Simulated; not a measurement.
Input file:

```yaml
crystal:
  periodic: [false, false, false]
  atoms:
    - {symbol: Ge, position_ang: [0.000000, -0.071379, 1.199052]}
    - {symbol: Ge, position_ang: [0.000000, 0.053599, -1.204366]}
    - {symbol: H, position_ang: [0.000000, 2.742641, 2.040042]}
    - {symbol: H, position_ang: [0.000000, -1.461329, -1.657113]}
basis:
  gaussian: {orbitals: cc-pVDZ}
magnetization: {spin_polarized: true, initial_magnetization: 2}
hamiltonian: {xc: hf}
output: {forces: true, orbitals: {seedname: orbitals}}
```

```sh
$ dft run in.yaml --threads 1 --pin off --events-out ev --progress --plain --max-ram 2393MiB
```

The program prints:

```
743 factors; integrals over basis functions are off by at most 1.1e-3 eV
mean field evaluation 1: about -112970.7094 eV, gradient 8.9e0 eV
mean field evaluation 2: about -112970.7130 eV, gradient 8.9e0 eV
mean field evaluation 4: about -112972.1265 eV, gradient 2.1e0 eV
mean field evaluation 8: about -112972.0503 eV, gradient 5.0e-1 eV
mean field evaluation 16: about -112973.3271 eV, gradient 2.1e-1 eV
mean field evaluation 32: about -112973.2806 eV, gradient 1.0e0 eV
mean field evaluation 64: about -112973.1877 eV, gradient 8.4e-1 eV
mean field evaluation 96: about -112969.7600 eV, gradient 1.0e1 eV
mean field evaluation 128: about -112973.2191 eV, gradient 3.7e-1 eV
mean field evaluation 160: about -112973.1995 eV, gradient 1.1e-1 eV
mean field evaluation 192: about -112973.3324 eV, gradient 1.0e-3 eV
mean field evaluation 224: about -112972.7605 eV, gradient 9.6e-1 eV
mean field evaluation 256: about -112973.3304 eV, gradient 6.6e-2 eV
mean field evaluation 288: about -112970.9216 eV, gradient 9.0e0 eV
mean field evaluation 320: about -112972.6789 eV, gradient 3.3e0 eV
mean field evaluation 352: about -112972.9369 eV, gradient 3.6e0 eV
mean field evaluation 384: about -112972.5541 eV, gradient 8.0e-1 eV
mean field evaluation 416: about -112971.8490 eV, gradient 4.7e0 eV
mean field -112973.33236700 eV, -4151.6933884123 hartree, gradient 1.9e-6 eV, S^2 2.458476; 9 other end points of the search recorded, 0 dependent functions left out
the calculation of the forces begins
reference -112973.33236700 eV, -4151.6933884123 hartree; 34, 32 occupied and 30, 32 virtual orbitals, 743 factors
Total energy: -112973.33236700 eV, -4151.6933884123 hartree
Atom 0 at     0.000000    -0.071379     1.199052 Å, force     0.000000     0.182162     0.160591 eV/Å
Atom 1 at     0.000000     0.053599    -1.204366 Å, force    -0.000000    -0.043170    -0.211804 eV/Å
Atom 2 at     0.000000     2.742641     2.040042 Å, force     0.000000    -0.237186    -0.066252 eV/Å
Atom 3 at     0.000000    -1.461329    -1.657113 Å, force    -0.000000     0.098194     0.117465 eV/Å
Dipole moment:     0.000000    -0.146605     0.019054 e Å
```

Forces (eV/Å):
```
Ge   0.000  0.182  0.161
Ge   0.000 -0.043 -0.212
H    0.000 -0.237 -0.066
H    0.000  0.098  0.117
```

Ran on 1 thread of Intel Xeon Platinum 8259CL, shared host: 22 s wall, 0.24 GiB peak host memory.
